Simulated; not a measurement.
# C3H4OS: the cost of one run

Computed with the Python package of the program. Level of theory: B3LYP+D3(BJ)/def2-SVP.

**1. Starting point**

Bond lengths: C1–C2 1.178 Å, C2–S3 1.789 Å, S3–C4 1.858 Å, S3–O5 1.504 Å, C1–H6 1.085 Å, C4–H7 1.099 Å, C4–H8 1.107 Å, C4–H9 1.011 Å. Angles: C1–C2–S3 177.9°, C2–C1–H6 172.4°, C2–S3–C4 96.8°, C2–S3–O5 93.1°, C4–S3–O5 104.4°, S3–C4–H7 109.4°, S3–C4–H8 105.3°, S3–C4–H9 110.6°, H7–C4–H8 108.6°, H7–C4–H9 111.0°, H8–C4–H9 111.7°.

The script holds or builds the structure itself.

**2. Script**

The input, c3h4os.py:

```python
"""Minimum-energy structure of C3H4OS."""

import logging
import sys
import warnings

import dft as az
import numpy as np

logging.basicConfig(stream=sys.stdout, format="%(levelname)s %(message)s")
log = logging.getLogger("c3h4os")
log.setLevel(logging.INFO)

BASIS_SET = "def2-SVP"
FUNCTIONAL = "B3LYP"
DISPERSION = "d3bj"

warnings.simplefilter("ignore", az.DeckWarning)

geometry = (
    az.Crystal.molecule()
    .atom("C", (-2.0724, 0.1322, 0.8691))
    .atom("C", (-1.1688, 0.4668, 0.1909))
    .atom("S", (0.2326, 0.9176, -0.8254))
    .atom("C", (1.2269, -0.6225, -0.5237))
    .atom("O", (0.7523, 1.9018, 0.1856))
    .atom("H", (-2.9666, -0.0522, 1.4549))
    .atom("H", (1.2762, -0.8195, 0.5562))
    .atom("H", (0.6553, -1.439, -1.0061))
    .atom("H", (2.1531, -0.5313, -0.9185))
)

setup = (
    geometry.calculation()
    .basis(gaussian=BASIS_SET)
    .functional(FUNCTIONAL, dispersion=DISPERSION)
)
symbols = [site.symbol for site in geometry.cartesian_sites]
start = np.array([site.position_ang for site in geometry.cartesian_sites], dtype=float)
def progress(event):
    if event["event"] == "relax_step":
        row = event["data"]
        log.info(f"step {row['step']:3d}  E = {row['lagrangian_ev']:.6f} eV  max force {row['allowed_force_max_ev_ang']:.4f} eV/A")


summary = setup.relax(force_tolerance=0.02).session().plan().execute(on_event=progress).report
end = np.array(summary["positions_ang"])

for key in ("converged", "free_energy_ev", "reference_energy_ev", "n_frozen", "n_occupied", "n_virtual"):
    log.info(f"{key:22s} {summary[key]}")

log.info("final positions (A) and the move of each atom")
for symbol, xyz, old in zip(symbols, end, start):
    log.info(f"{symbol:2s} {xyz[0]:10.5f} {xyz[1]:10.5f} {xyz[2]:10.5f}   {np.linalg.norm(xyz - old):7.4f}")
```

**3. Running it**

Run with:

```bash
$ python c3h4os.py
```

**Question.** How long does this script take on 1 thread of Intel Xeon 6975P-C (Granite Rapids), shared host, and how much memory does it need?

About 30 s, with a peak of 0.27 GiB.
